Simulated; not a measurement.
Input file:

```yaml
crystal:
  periodic: [false, false, false]
  atoms:
    - {symbol: As, position_ang: [0.000302, -0.000078, -0.031726]}
    - {symbol: H, position_ang: [1.258580, -0.002245, 0.811504]}
    - {symbol: H, position_ang: [-0.601607, 1.129892, 0.758985]}
    - {symbol: H, position_ang: [-0.679385, -1.121866, 0.787750]}
basis:
  gaussian: {orbitals: cc-pVTZ, fitting: {mean_field: def2-universal-jkfit}}
magnetization: {spin_polarized: false}
correlation: {method: ccsd, electrons: valence, diis_vectors: 2}
output: {forces: true}
```

```sh
$ dft run in.yaml --threads 1 --pin off --events-out ev --progress --plain --max-ram 2393MiB
```

Log:

```
320 factors; integrals over basis functions are off by at most 1.1e0 eV
mean field evaluation 1: about -60843.4451 eV, gradient 8.7e0 eV
mean field evaluation 2: about -60843.8758 eV, gradient 2.8e0 eV
mean field evaluation 4: about -60843.9331 eV, gradient 2.1e-1 eV
mean field evaluation 8: about -60843.8746 eV, gradient 2.8e0 eV
mean field -60843.93337959 eV, -2235.9733102006 hartree, gradient 8.6e-7 eV, S^2 0.000000; 0 other end points of the search recorded, 0 dependent functions left out
9 core orbitals not correlated: weight in the atoms' cores, before any rotation towards them, 1.000 or more for the frozen orbitals, at most 0.000 for the correlated occupied ones
reference -60843.93337959 eV, -2235.9733102006 hartree; 9, 9 occupied and 67, 67 virtual orbitals, 320 factors
second order -6.26614084 eV of doubles, -0.00000000 eV of singles
cycle   1  -6.64217535 eV  change   -3.8e-1 eV  update   6.5e-2
cycle   2  -6.90680300 eV  change   -2.6e-1 eV  update   2.1e-2
cycle   3  -6.92015995 eV  change   -1.3e-2 eV  update   7.5e-3
cycle   4  -6.92313732 eV  change   -3.0e-3 eV  update   2.3e-3
cycle   5  -6.92010446 eV  change    3.0e-3 eV  update   8.9e-4
cycle   6  -6.91998055 eV  change    1.2e-4 eV  update   2.7e-4
cycle   7  -6.91938563 eV  change    5.9e-4 eV  update   1.1e-4
cycle   8  -6.91942976 eV  change   -4.4e-5 eV  update   4.0e-5
cycle   9  -6.91939069 eV  change    3.9e-5 eV  update   1.7e-5
cycle  10  -6.91940157 eV  change   -1.1e-5 eV  update   7.5e-6
the calculation of the forces begins
Total energy: -60850.85278116 eV, -2236.2275935183 hartree
Atom 0 at     0.000302    -0.000078    -0.031726 Å, force    -0.078020    -0.477629     0.243802 eV/Å
Atom 1 at     1.258580    -0.002245     0.811504 Å, force    -0.128535    -0.063779    -0.055850 eV/Å
Atom 2 at    -0.601607     1.129892     0.758985 Å, force    -0.097884    -0.046331     0.080054 eV/Å
Atom 3 at    -0.679385    -1.121866     0.787750 Å, force     0.304439     0.587740    -0.268006 eV/Å
Dipole moment:    -0.001852     0.007909     0.087217 e Å
```

Forces (eV/Å):
```
As  -0.078 -0.478  0.244
H   -0.129 -0.064 -0.056
H   -0.098 -0.046  0.080
H    0.304  0.588 -0.268
```

Ran on 1 thread of Arm Neoverse V1, shared host: 5.5 s wall, 0.21 GiB peak host memory.
